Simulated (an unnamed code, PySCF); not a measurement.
Molecule: CH7ClNSi2 (charge 0, doublet). It need not be the lowest isomer of its formula. SMILES: C[Si@H](Cl)N[SiH2]
Geometry from a B3LYP-D3(BJ)/def2-TZVP (unnamed code) optimisation:
```
Si
N 1 1.7239
H 2 1.0133 1 114.15
Si 2 1.7401 3 113.79 1 166.79
H 1 1.4756 2 108.49 3 -43.23
H 4 1.4875 2 107.86 3 157.84
H 4 1.4903 6 110.38 2 117.51
C 1 1.8548 5 113.29 2 123.56
H 8 1.0909 1 111.20 5 175.37
H 8 1.0910 9 107.92 1 120.42
H 8 1.0915 9 108.42 10 117.52
Cl 1 2.0839 5 105.01 2 -118.74
```
Charge 0, spin multiplicity 2.


Property: enthalpy of formation at 298 K (from the atomisation energy, B3LYP-D3(BJ)/def2-TZVP harmonic zero-point and thermal terms from PySCF, and the atoms' enthalpies of formation in the G2/97 table, which holds older values for B and Si; no spin-orbit terms, and no core term in the frozen-core levels), in kcal/mol. Cores are frozen in the correlated levels unless marked. Open shells are spin-unrestricted. No spin-orbit coupling. No relativistic terms. The coupled-cluster limit lacks core correlation, which all-electron functionals hold. CBS marks a two-point X^-3 extrapolation of the correlation energy; Hartree-Fock from the larger set.

```
level      program  enthalpy of formation at 298 K (kcal/mol)
---------  -------  -----------------------------------------
HF/STO-3G  unnamed                                       36.1
```

Problem. Predict the CCSD(T)/CBS(cc-pV(T+d)Z,cc-pV(Q+d)Z) result (unnamed code).

Solution. -43.3 kcal/mol, so HF/STO-3G differs from it by 79.4 kcal/mol.
